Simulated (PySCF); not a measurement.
**One shape, several levels: doublet CHFO+**

Aim: a comparison of 3 runs (UPBE0/STO-3G, UCCSD(T)/STO-3G, FCI/STO-3G) of doublet CHFO+. The job is set up through a Python script.

The calculation is run with PySCF 2.14.0.

4 further runs of the same task are left out: 4 set aside as unsound or not needed.

### Step 1. The molecule

CHFO+: 4 atoms, total charge +1, spin state doublet. SMILES of the parent species: `O=CF`. The shape is that of a GFN2-xTB optimisation. That shape belongs to the parent species and isn't relaxed for this state.

Bond lengths: O1–C2 1.171 Å, C2–F3 1.341 Å, C2–H4 1.098 Å. Angles: O1–C2–F3 122.3°, O1–C2–H4 129.0°, F3–C2–H4 108.7°.

### Step 2. The energy at UPBE0/STO-3G (run 1)

calc.py

```python
from pyscf import gto, dft

mol = gto.Mole()
mol.atom = 'O -0.889680 0.196020 0.829980; C -0.049740 0.073340 0.022930; F 0.584370 -1.090860 -0.181350; H 0.355050 0.821510 -0.671560'
mol.charge = 1
mol.max_memory = 1860
mol.basis = 'sto-3g'
mol.spin = 1
mol.verbose = 3
mol.build()

calc0 = dft.UKS(mol, xc='pbe0')
calc0.grids.level = 5
calc0.conv_tol = 1e-10
calc0.kernel()
if not calc0.converged:
    calc0 = calc0.newton().run(calc0.mo_coeff, calc0.mo_occ)

e_tot = calc0.e_tot
print('E(%s) = %.9f' % ('PBE0', e_tot))
```

The run is started by

```console
OMP_NUM_THREADS=1 python calc.py
```

What it wrote:

```text
converged SCF energy = -210.222720565111  <S^2> = 0.75900016  2S+1 = 2.00898
E(PBE0) = -210.222720565
```

It took 6.9 s on 1 thread of Arm Neoverse N1, shared host; peak memory 0.19 GiB.

### Step 3. The energy at UCCSD(T)/STO-3G (run 2)

input.py

```python
from pyscf import gto, cc

system = gto.M(
    atom=[
    ('O', (-0.889680, 0.196020, 0.829980)),
    ('C', (-0.049740, 0.073340, 0.022930)),
    ('F', (0.584370, -1.090860, -0.181350)),
    ('H', (0.355050, 0.821510, -0.671560)),
],
    basis='sto-3g',
    spin=1,
    verbose=3,
    max_memory=1860,
    charge=1,
)

mf = system.UHF()
mf.conv_tol = 1e-10
mf.kernel()
if not mf.converged:
    mf = mf.newton().run(mf.mo_coeff, mf.mo_occ)

mycc = cc.CCSD(mf, frozen=3)
mycc.kernel()
e_t = mycc.ccsd_t()
e_final = mycc.e_tot + e_t
print('Final energy', e_final)
```

The run is started by

```console
OMP_NUM_THREADS=1 python input.py
```

What it wrote:

```text
converged SCF energy = -209.516625367772  <S^2> = 0.79661974  2S+1 = 2.0460887
E(UCCSD) = -209.6604410170041  E_corr = -0.1438156492325635
UCCSD(T) correction = -0.00680772248116806
Final energy -209.66724873948527
```

Run time: 1.6 s. Hardware: 1 thread of Arm Neoverse N1, shared host; peak memory 0.12 GiB.

### Step 4. The energy at FCI/STO-3G (run 3)

job.py

```python
from pyscf import gto, mcscf

mol = gto.M(
    atom='''
O     -1.681252     0.370424     1.568435
C     -0.093995     0.138593     0.043331
F      1.104299    -2.061427    -0.342702
H      0.670947     1.552429    -1.269064
''',
    spin=1,
    max_memory=1860,
    basis='sto-3g',
    charge=1,
    verbose=3,
    unit='bohr',
)

mf = mol.ROHF()
mf.conv_tol = 1e-10
mf.kernel()
if not mf.converged:
    mf = mf.newton().run(mf.mo_coeff, mf.mo_occ)

cas = mcscf.CASCI(mf, mf.mo_coeff.shape[-1] - 3, (mol.nelec[0] - 3, mol.nelec[1] - 3))  # full CI above the frozen core
cas.fix_spin_(ss=0.75)
cas.kernel()
etot = cas.e_tot
print('E(%s) = %.9f' % ('FCI', etot))
```

The run is started by

```console
OMP_NUM_THREADS=1 python job.py
```

What it wrote:

```text
converged SCF energy = -209.511170457543
CASCI E = -209.668899434137  E(CI) = -81.8997446394616  S^2 = 0.7500000
E(FCI) = -209.668899434
```

Run time: 75 s. Hardware: 1 thread of Arm Neoverse N1, shared host; peak memory 0.32 GiB.

### Step 5. All runs side by side

```
run            level  integration grid  frozen core orbitals  energy (Eh)  HOMO energy (eV)  LUMO energy (eV)   ⟨S²⟩  wall time
  1     UPBE0/STO-3G                 5                     –  -210.222721            -17.97            -13.79  0.759      6.9 s
  2  UCCSD(T)/STO-3G                 –                     3  -209.667249            -23.02             -6.41  0.797      1.6 s
  3       FCI/STO-3G                 –                     3  -209.668899                 –                 –      –       75 s
```

### Step 6. What came out

| quantity | value |
| --- | --- |
| run 3: total energy | -209.66890 Eh |
| run 3: correlation energy (3 core orbitals frozen) | -157.7 mEh |

What this shows: Against full CI in this basis: UCCSD(T) +1.7 mEh. In runs 1, 2, 3 the basis is minimal, so the values are rough. All runs together took 83 s, the longest 75 s.
